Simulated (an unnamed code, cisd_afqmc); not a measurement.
System: CH3Cl, charge 0, singlet. CH3Cl (chloromethane, SMILES CCl).
wB97X-D3(BJ)/def2-SVP geometry:
```
C
H 1 1.0976
H 1 1.0976 2 109.88
H 1 1.0976 2 109.88 3 121.01
Cl 1 1.7779 2 109.06 4 119.49
```

Total energies in cc-pV(D+d)Z, 14 correlated electrons, 6 frozen orbitals. Radicals and triplets start from unrestricted determinants; spin-orbit coupling is neglected. Correlated methods leave the cores frozen. No relativity. The Monte Carlo rows (phaseless AFQMC, CISD trial, step 0.005/hartree) carry one-sigma bars that omit the constraint's bias. Outlying blocks are dropped, and bars are widened where a walk drifts. Over all cases where full CI ran beside it in this data, AFQMC minus full CI had a median of +0.1 mEh and passed +0.4 mEh in a tenth of the cases.

| method | program | energy (Eh) | minus AFQMC/CISD (mEh) |
|---|---|---|---|
| HF | unnamed code | -499.11926 | 328.5 ± 0.2 |
| MP2 | unnamed code | -499.40790 | 39.9 ± 0.2 |
| CCSD | unnamed code | -499.43926 | 8.5 ± 0.2 |
| CCSD(T) | unnamed code | -499.44687 | 0.9 ± 0.2 |
| AFQMC/CISD | cisd_afqmc | -499.4478 ± 0.0002 | 0.0 |

The unnamed code is a program for electronic structure.
